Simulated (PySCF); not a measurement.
These 2 structures share the formula C5H8N (doublet state). Computed with PBE0-D3(BJ)/def2-SVP geometry optimisation, gas phase in PySCF 2.14.0. Energies are electronic, without zero-point or thermal terms, for one conformer each. No frequencies were run at this level. Point groups hold within 0.08 Å. The open-shell SCF solutions weren't tested for stability.

**Question.** Order them by energy at this level, lowest first, and give relative energies in kcal/mol.
A. `[CH3:1][C:2]([CH3:3])[CH2:4][C:5]#[N:6]` (doublet state) with C1–C2–C4–C5 78°
B. `[CH2:1][C@H:2]([CH3:3])[CH2:4][C:5]#[N:6]` (doublet state) with H–C1–C2–C3 30° and -160°, C1–C2–C4–C5 64°

**Answer.** A (0.0), B (7.3).

Both arise from one parent by loss of a hydrogen atom (C[C](C)CC#N: H removed from sp3 C; [CH2][C@H](C)CC#N: H removed from sp3 C), so the differences are those of the electronic X–H dissociation energies at this level.

```csv
SMILES,E (Eh),E rel (kcal/mol),dipole (D),point group,"A, B, C (MHz)",⟨S²⟩
C[C](C)CC#N,-249.55765,0.0,3.63,–,"5630, 2338, 2077",0.755
[CH2][C@H](C)CC#N,-249.54599,7.3,3.81,–,"5499, 2481, 2301",0.755
```

**Question.** How do the relative energies change in single points at B3LYP/IGLO-III on C N, pcH-1 on H (no added dispersion term) on the same geometries?

**Answer.** 
| SMILES | PBE0-D3(BJ)/def2-SVP (kcal/mol) | B3LYP/IGLO-III on C N, pcH-1 on H (kcal/mol) | shift |
| --- | --- | --- | --- |
| C[C](C)CC#N | 0.0 | 0.0 | 0.0 |
| [CH2][C@H](C)CC#N | 7.3 | 7.2 | -0.1 |

Each column counts from its own lowest isomer. The order is unchanged; the largest shift is 0.1 kcal/mol.

**Question.** As an exercise, what shares would exp(−E/RT) give at 2000 K from these electronic energies alone (no entropy, no degeneracies)?

**Answer.** RT = 3.974 kcal/mol: C[C](C)CC#N 86.3 %, [CH2][C@H](C)CC#N 13.7 %.

Cost: 4 timed runs behind this (inputs of 14 atoms) took 41 to 88 s of wall time each, on one thread (processor not recorded).
